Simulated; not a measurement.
Basis-set extrapolation for `Cc1ccco1` (PBE0-D4/def2-TZVP geometry, frozen core, the Gaussian-basis code of the program). Multiplicity 1, RHF reference.

```
                      def2-TZVPP   def2-QZVPP
                 HF  -267.773136  -267.784980
    MP2 correlation    -1.038783    -1.108377
CCSD(T) correlation    -1.114803      not run
```

Energies in hartree. Use E(X) = E(∞) + A·exp(−7.88·√X) for Hartree–Fock and E(X) = E(∞) + B·X^(−2.97) for correlation, with X = 3 and 4, and add CCSD(T) minus MP2 of the smaller set to the MP2 limit.

Problem. What is the CCSD(T) energy at the basis-set limit?

Solution. HF limit: -267.784980 + (-0.011844) × 0.13774 = -267.78661. MP2 limit: -1.108377 + (-0.069594) × 0.74074 = -1.15993. Higher-order term: -1.114803 − (-1.038783) = -0.07602. Total: -269.02256 hartree, 353.4 kJ/mol below CCSD(T)/def2-TZVPP.

Wall-clock time of a run on this molecule: PBE0-D4/def2-TZVP vibrational analysis, 82 s. It ran on one NVIDIA H100 GPU, with 2 threads of AMD EPYC 7R13. Shared host and GPU; development build.
